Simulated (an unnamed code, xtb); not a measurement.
# Two isomers of C5H8O

Structure a: `O=C1CCCC1`, a singlet. Structure b: `CC(C)C=C=O`, a singlet. Both are isolated molecules in the gas phase, relaxed with PBE0-D3(BJ)/def2-SVP; the shapes shown needn't be the lowest conformers.

a (Å):

```yaml
atoms:
  - { symbol: C, position_ang: [-1.2557, 0.7605, 1.2706] }
  - { symbol: C, position_ang: [-0.7082, -0.4228, 0.4815] }
  - { symbol: C, position_ang: [0.6361, -0.7394, 1.1296] }
  - { symbol: C, position_ang: [1.1312, 0.6235, 1.6336] }
  - { symbol: C, position_ang: [-0.1338, 1.3049, 2.1466] }
  - { symbol: O, position_ang: [-2.3770, 1.1897, 1.2121] }
  - { symbol: H, position_ang: [-1.4368, -1.2454, 0.4516] }
  - { symbol: H, position_ang: [-0.5783, -0.0747, -0.5593] }
  - { symbol: H, position_ang: [1.3475, -1.2291, 0.4492] }
  - { symbol: H, position_ang: [0.4877, -1.4192, 1.9858] }
  - { symbol: H, position_ang: [1.9228, 0.5385, 2.3919] }
  - { symbol: H, position_ang: [1.5510, 1.1994, 0.7914] }
  - { symbol: H, position_ang: [-0.1282, 2.4042, 2.1391] }
  - { symbol: H, position_ang: [-0.3633, 0.9946, 3.1821] }
```

b (Å):

```yaml
atoms:
  - { symbol: C, position_ang: [-0.5703, 0.0736, 0.1972] }
  - { symbol: C, position_ang: [0.8419, 0.1883, 0.7670] }
  - { symbol: C, position_ang: [0.8190, 0.3857, 2.2776] }
  - { symbol: C, position_ang: [1.6155, 1.2804, 0.0584] }
  - { symbol: C, position_ang: [2.1385, 2.3346, 0.6494] }
  - { symbol: O, position_ang: [2.6089, 3.2650, 1.1679] }
  - { symbol: H, position_ang: [-1.1443, 0.9925, 0.3961] }
  - { symbol: H, position_ang: [-0.5533, -0.0810, -0.8926] }
  - { symbol: H, position_ang: [-1.1088, -0.7741, 0.6502] }
  - { symbol: H, position_ang: [1.3662, -0.7633, 0.5599] }
  - { symbol: H, position_ang: [0.3074, 1.3250, 2.5452] }
  - { symbol: H, position_ang: [1.8356, 0.4201, 2.6983] }
  - { symbol: H, position_ang: [0.2790, -0.4372, 2.7689] }
  - { symbol: H, position_ang: [1.7497, 1.2386, -1.0269] }
```

Runs give these differences E(b) − E(a): GFN2-xTB +1.074 eV; HF/STO-3G +2.116 eV (at GFN2-xTB geometries); r2SCAN-D4/def2-SVP +0.912 eV (at GFN2-xTB geometries).

Question: Estimate E(b) − E(a) at the level CCSD(T)/def2-SVP + ΔMP2/def2-TZVPP.

Answer: Calculated at CCSD(T)/def2-SVP + ΔMP2/def2-TZVPP: E(b) − E(a) = +0.872 eV, so structure a lies lower.

Level by level:

```tsv
level	geometry	E(b) − E(a) (eV)	departure from the last row (eV)	job, with rough time for the two
GFN2-xTB	GFN2-xTB	+1.074	+0.201	optimisation
HF/STO-3G	GFN2-xTB	+2.116	+1.243	single point, 0.59 s
r2SCAN-D4/def2-SVP	GFN2-xTB	+0.912	+0.039	single point, 4.3 s
PBE0-D3(BJ)/def2-SVP	PBE0-D3(BJ)/def2-SVP	+1.031	+0.158	optimisation, 49 s
HF/def2-SVP	PBE0-D3(BJ)/def2-SVP	+0.956	+0.084	part of the CCSD(T) run
MP2/def2-SVP	PBE0-D3(BJ)/def2-SVP	+0.849	−0.023	part of the CCSD(T) run
CCSD(T)/def2-SVP	PBE0-D3(BJ)/def2-SVP	+0.874	+0.001	single point
CCSD(T)/def2-SVP + ΔMP2/def2-TZVPP	PBE0-D3(BJ)/def2-SVP	+0.872		single point, 62 s
```

As drawn, b has 1 C=C in place of 2 C–C. Structure a has a 5-membered ring, b no ring.

The levels shown agree on the order. The largest departure from CCSD(T)/def2-SVP + ΔMP2/def2-TZVPP is that of HF/STO-3G, 1.243 eV. The last row adds to CCSD(T) the change of the MP2 difference between the two basis sets, here −0.001 eV.

With thermal terms from frequencies at re-optimised GFN2-xTB minima (ideal gas, soft modes damped towards free rotors, one conformer each, 298.15 K, 1 atm): the zero-point term adds −0.092 eV; ΔH is +0.831 and ΔG +0.707 eV.

The correlated steps freeze 6 core orbitals. Programs: unnamed code, xtb 6.7.1; the last row on 2 threads of Intel(R) Xeon(R) Processor @ 2.70GHz on a shared host.
